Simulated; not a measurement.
Someone proposes this structure and relaxes it. [formaldehyde]+ (intended: bonds C1–O2, C1–H3, C1–H4), every atom displaced at random, sigma 0.40 A.

```xyz
4

C      0.2903     0.0937    -0.2834
O      1.0831    -0.4271     0.3634
H     -1.0972    -0.3997    -0.0586
H     -0.2762     0.7331    -0.0213
```
Charge +1, spin multiplicity 2.

### Question
Where does a relaxation with frozen-core CCSD(T)/def2-TZVP, unrestricted take it?

### Answer
After 9 energy evaluations the energy has fallen by 85.7 kcal/mol and the intended bonds are there. Against the start: Newly counted as bonds: C1–H3 (1.49 → 1.12 Å). The end point (C2v): minimum.

Final geometry:
Bond lengths (Å): C1–O2 1.198, C1–H3 1.117, C1–H4 1.117; angles (°): O2–C1–H3 119.5, O2–C1–H4 119.5, H3–C1–H4 121.0.

At the end point <S²> of the reference = 0.79. Bonds are judged by distance (1.2 times the sum of covalent radii, 1.32 for bridging hydrogen, 1.5 where pieces are held stiffly; atoms across a flat four-ring of two O, N, S or halogen bridges, and doubly bridged s-block atoms, are not joined).
